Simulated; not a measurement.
CnHm: gap (eV) at several levels, gas phase, relaxed structures. Clusters are the lowest isomers that short searches found in that spin, judged at the geometry's level. HOMO and LUMO are taken over both spins. Singlets are spin-restricted. The structures are stationary points that may keep the symmetry of their start.

```
species    state             geometry  PBE-D4/def2-SVP  PBE-D4/def2-TZVPD  r2SCAN-D4/def2-TZVP  r2SCAN-D4/def2-TZVPD  PBE0-D4/def2-TZVP  PBE0-D4/def2-TZVPD
   C3H2  singlet  r2SCAN-D4/def2-TZVP             3.13               3.24                 3.89                  3.88               5.82                5.79
   C2H4  singlet  r2SCAN-D4/def2-TZVP             5.94               5.77                 6.29                  6.26               8.02                7.95
   C3H5  doublet    PBE0-D4/def2-TZVP             1.57               1.50                 2.61                  2.60               3.91                3.88
   C6H4  singlet    B3LYP-D4/def2-SVP             3.78               3.72                 4.06                  4.05               5.65                5.62
```

Question: Estimate the rows for C2H2 (singlet, PBE-D4/def2-TZVP geometry).

Answer: 
```tsv
species	state	geometry	PBE-D4/def2-SVP	PBE-D4/def2-TZVPD	r2SCAN-D4/def2-TZVP	r2SCAN-D4/def2-TZVPD	PBE0-D4/def2-TZVP	PBE0-D4/def2-TZVPD
C2H2	singlet	PBE-D4/def2-TZVP	7.06	6.79	7.46	7.39	9.18	9.05
```

Over the 5 species that have every level, the mean is 4.30 at PBE-D4/def2-SVP, 4.21 at PBE-D4/def2-TZVPD, 4.86 at r2SCAN-D4/def2-TZVP, 4.84 at r2SCAN-D4/def2-TZVPD, 6.52 at PBE0-D4/def2-TZVP, 6.46 at PBE0-D4/def2-TZVPD. Orbital gaps grow with the share of exact exchange and aren't one observable across functionals.

Timing: 72 timed runs behind this (inputs of 4 to 10 atoms) needed 0.15 to 21 s of wall time each (median 1.7 s), on 2 to 4 threads of various AMD EPYC, Arm Neoverse and Intel Xeon processors. For example: PBE-D4/def2-SVP single point (5 runs, 4 to 10 atoms), 0.15 to 1.7 s each on 2 to 4 threads; B3LYP-D4/def2-SVP relaxation (10 atoms), 17 s on 4 threads. This isn't a like-for-like benchmark. The hosts were shared, and the program was a development build.
